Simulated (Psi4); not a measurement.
# UHSE06/aug-cc-pVDZ run of CH4NO (SMILES CN[O])

What is the vertical ionisation energy of CH4NO at UHSE06/aug-cc-pVDZ? 

The results are computed with Psi4 1.11.

2 further runs of the same task are left out: 2 set aside as unsound or not needed.

### 1 Starting point

CH4NO: 7 atoms, total charge 0, spin state doublet. As SMILES, `CN[O]`. The coordinates come from a GFN2-xTB relaxation.

Bond lengths: C1–N2 1.433 Å, N2–O3 1.274 Å, C1–H4 1.096 Å, C1–H5 1.089 Å, C1–H6 1.091 Å, N2–H7 1.020 Å. Angles: C1–N2–O3 122.3°, C1–N2–H7 117.9°, O3–N2–H7 117.6°, N2–C1–H4 111.4°, N2–C1–H5 108.2°, N2–C1–H6 109.7°, H4–C1–H5 108.8°, H4–C1–H6 108.6°, H5–C1–H6 110.1°.

### 2 The energy at UHSE06/aug-cc-pVDZ

The input, job.in:

```
memory 1600 MB

molecule geom {
  0 2
  C
  N 1 R2
  O 2 R3 1 A3
  H 1 R4 2 A4 3 D4
  H 1 R5 4 A5 2 D5
  H 1 R6 5 A6 4 D6
  H 2 R7 3 A7 1 D7

  R2 = 1.432861
  R3 = 1.274266
  A3 = 122.33132
  R4 = 1.096042
  A4 = 111.41292
  D4 = 97.35046
  R5 = 1.088566
  A5 = 108.8102
  D5 = 119.23538
  R6 = 1.091097
  A6 = 110.07167
  D6 = -118.94079
  R7 = 1.019794
  A7 = 117.60765
  D7 = 163.09491
  units angstrom
  symmetry c1
}

set reference uks
set puream true
set e_convergence 1e-09
set d_convergence 1e-08
set scf_type pk
set dft_radial_points 99
set dft_spherical_points 590
set maxiter 200

e_tot, wfn = energy('hse06/aug-cc-pVDZ', return_wfn=True)
oeprop(wfn, 'DIPOLE', 'WIBERG_LOWDIN_INDICES', 'LOWDIN_CHARGES')
print_variables()
```

Command:

```console
psi4 -i job.in -o job.out -n 1
```

job.out:

```text
[...]
  Running in c1 symmetry.
[...]
  Nuclear repulsion =   76.794420630842950
[...]
  Multiplicity = 2
[...]
  Nalpha       = 13
  Nbeta        = 12
[...]
    Number of basis functions: 105
[...]
   @UKS iter   1:  -170.03379322734077   -2.72478e-01   6.29035e-03 ADIIS/DIIS
[...]
   @UKS iter  13:  -170.25628319703432   -5.14433e-12   9.11609e-09 DIIS
[...]
   @S^2 Observed:                7.550791266E-01
[...]
    Orbital Energies [Eh]
    ---------------------
    Alpha Occupied:
       1A    -19.222576     2A    -14.478856     3A    -10.259395
       4A     -1.121619     5A     -0.847311     6A     -0.684623
       7A     -0.536859     8A     -0.489365     9A     -0.480270
      10A     -0.411164    11A     -0.394745    12A     -0.274404
      13A     -0.208116
    Alpha Virtual:
      14A     -0.017186    15A      0.002765    16A      0.019029
      17A      0.030671    18A      0.056737    19A      0.063709
      20A      0.091199    21A      0.094682    22A      0.100744
      23A      0.111313    24A      0.112150    25A      0.141769
[...]
  @UKS Final Energy:  -170.25628319703432
   => Energetics <=
    Nuclear Repulsion Energy =             76.7944206308429500
    One-Electron Energy =                -383.2996426066235358
    Two-Electron Energy =                 153.4815028861908104
    DFT Exchange-Correlation Energy =     -17.2325641074445244
    Empirical Dispersion Energy =           0.0000000000000000
    VV10 Nonlocal Energy =                  0.0000000000000000
    Total Energy =                       -170.2562831970343211
[...]
 Multipole Moments:
 ------------------------------------------------------------------------------------
     Multipole            Electronic (a.u.)      Nuclear  (a.u.)        Total (a.u.)
 ------------------------------------------------------------------------------------
 L = 1.  Multiply by 2.5417464519 to convert [e a0] to [Debye]
 Dipole X            :          0.0902544           -0.2186927           -0.1284383
 Dipole Y            :         -1.1059454            2.1242303            1.0182849
 Dipole Z            :          2.8997056           -3.6993371           -0.7996315
 Magnitude           :                                                    1.3010808
[...]
```

It took 45 s on 1 thread of AMD EPYC 9R45 (Zen 5), shared host; peak memory 0.8 GiB.

### 3 The singlet cation: energy and forces at HSE06/aug-cc-pVDZ

The input, ch4no.py:

```python
import psi4

psi4.set_memory('1600 MB')
psi4.set_num_threads(1)
psi4.core.set_output_file('run.log', False)

molecule = psi4.geometry("""
1 1
C
N 1 1.432861
O 2 1.274266 1 122.33132
H 1 1.096042 2 111.41292 3 97.35046
H 1 1.088566 4 108.8102 2 119.23538
H 1 1.091097 5 110.07167 4 -118.94079
H 2 1.019794 3 117.60765 1 163.09491
symmetry c1
no_reorient
no_com
""")

psi4.set_options({
    'puream': True,
    'e_convergence': 1e-09,
    'd_convergence': 1e-08,
    'scf_type': 'pk',
    'dft_radial_points': 99,
    'dft_spherical_points': 590,
})

E, wfn = psi4.gradient('hse06/aug-cc-pVDZ', return_wfn=True)
print('gradient / Eh bohr^-1')
print(E.np.round(6))
print(f'energy = {wfn.energy():.10f} Eh')
for k, v in sorted(psi4.core.scalar_variables().items()):
    print(f'{k:45s} {v:18.10f}')
```

Command:

```console
python ch4no.py
```

run.log:

```text
[...]
  Running in c1 symmetry.
[...]
  Nuclear repulsion =   76.794420630842950
[...]
  Multiplicity = 1
[...]
  Nalpha       = 12
  Nbeta        = 12
[...]
    Number of basis functions: 105
[...]
   @RKS iter   1:  -169.79775250630442   -3.64378e-02   4.98326e-03 ADIIS/DIIS
[...]
   @RKS iter  12:  -169.93204728384973    2.99849e-11   5.07399e-09 DIIS
[...]
    Orbital Energies [Eh]
    ---------------------
    Doubly Occupied:
       1A    -19.600410     2A    -14.866446     3A    -10.519470
       4A     -1.460513     5A     -1.155584     6A     -0.976902
       7A     -0.841579     8A     -0.789113     9A     -0.774200
      10A     -0.666527    11A     -0.655958    12A     -0.598425
[...]
  @RKS Final Energy:  -169.93204728384973
   => Energetics <=
    Nuclear Repulsion Energy =             76.7944206308429500
    One-Electron Energy =                -375.4547948591281283
    Two-Electron Energy =                 145.6364887145022635
    DFT Exchange-Correlation Energy =     -16.9081617700668509
    Empirical Dispersion Energy =           0.0000000000000000
    VV10 Nonlocal Energy =                  0.0000000000000000
    Total Energy =                       -169.9320472838497267
[...]
 Multipole Moments:
 ------------------------------------------------------------------------------------
     Multipole            Electronic (a.u.)      Nuclear  (a.u.)        Total (a.u.)
 ------------------------------------------------------------------------------------
 L = 1.  Multiply by 2.5417464519 to convert [e a0] to [Debye]
 Dipole X            :          0.0395006           -0.2186927           -0.1791921
 Dipole Y            :         -0.9630569            2.1242303            1.1611734
 Dipole Z            :          2.9709135           -3.6993371           -0.7284237
 Magnitude           :                                                    1.3824018
[...]
  -Total Gradient:
     Atom            X                  Y                   Z
    ------   -----------------  -----------------  -----------------
       1       -0.023097659920     0.012494127216     0.002362089625
       2        0.029373655034     0.115822928954    -0.041486972763
       3       -0.008435447611    -0.108517790659     0.061541639927
       4        0.009788554203    -0.004767920788    -0.005654829247
       5       -0.000364132394     0.005615139319     0.000697977658
       6       -0.001520135790    -0.008889971341    -0.000608784095
       7       -0.005741369086    -0.011748252308    -0.016848866288
[...]
```

Standard output:

```text
gradient / Eh bohr^-1
[[-0.023098  0.012494  0.002362]
 [ 0.029374  0.115823 -0.041487]
 [-0.008435 -0.108518  0.061542]
 [ 0.009789 -0.004768 -0.005655]
 [-0.000364  0.005615  0.000698]
 [-0.00152  -0.00889  -0.000609]
 [-0.005741 -0.011748 -0.016849]]
energy = -169.9320472838 Eh
CURRENT ENERGY                                   -169.9320472838
CURRENT REFERENCE ENERGY                         -169.9320472838
DD SOLVATION ENERGY                                 0.0000000000
DFT FUNCTIONAL TOTAL ENERGY                      -169.9320472838
DFT TOTAL ENERGY                                 -169.9320472838
DFT VV10 ENERGY                                     0.0000000000
DFT XC ENERGY                                     -16.9081617701
GRID ELECTRONS ALPHA                               11.9999999363
GRID ELECTRONS BETA                                11.9999999363
GRID ELECTRONS TOTAL                               23.9999998726
NUCLEAR REPULSION ENERGY                           76.7944206308
ONE-ELECTRON ENERGY                              -375.4547948591
PCM POLARIZATION ENERGY                             0.0000000000
PE ENERGY                                           0.0000000000
SCF ITERATION ENERGY                             -169.9320472838
SCF ITERATIONS                                     12.0000000000
SCF TOTAL ENERGY                                 -169.9320472838
TWO-ELECTRON ENERGY                               145.6364887145
XC GRID RADIAL POINTS                              99.0000000000
XC GRID SPHERICAL POINTS                          590.0000000000
XC GRID TOTAL POINTS                           392725.0000000000
```

It took 37 s on 1 thread of AMD EPYC 9R45 (Zen 5), shared host; peak memory 0.81 GiB.

### 4 Outcome

Level: UHSE06/aug-cc-pVDZ.

| quantity | value |
| --- | --- |
| doublet CH4NO: total energy | -170.25628 Eh |
| doublet CH4NO: dipole moment | 3.31 D |
| doublet CH4NO: HOMO energy (highest over α and β) | -5.66 eV |
| doublet CH4NO: LUMO energy (lowest over α and β) | -1.74 eV |
| doublet CH4NO: ⟨S²⟩ | 0.755 |
| singlet cation: total energy | -169.93205 Eh |
| singlet cation: HOMO energy | -16.28 eV |
| singlet cation: LUMO energy | -11.97 eV |
| singlet cation: HOMO–LUMO gap | 4.31 eV |
| singlet cation: largest force on an atom | 6.504 eV/Å |
| vertical ionisation energy (to the singlet cation) | 8.823 eV |

In words: The vertical ionisation energy comes to 8.82 eV (203 kcal/mol). Only the singlet of the ionised species was computed; a triplet could lie lower.
